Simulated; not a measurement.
# Lattice constants (Å) in related cells

A. VN (rock salt, Fm-3m)
B. NbN (rock salt, Fm-3m)
C. TaN (rock salt, Fm-3m)

Plane-wave PAW calculations with the program, its PAW set soft_1. Each column's cells are at rest at that level. Cells are local rest points, mostly with their start's symmetry. No Hubbard U is applied. Distinct lengths of the conventional cell; for sheets those of the run's cell.

```csv
cell,PBE
A,4.117
B,4.421
C,4.416
```

With PBE the first length is lowest for A and highest for B.
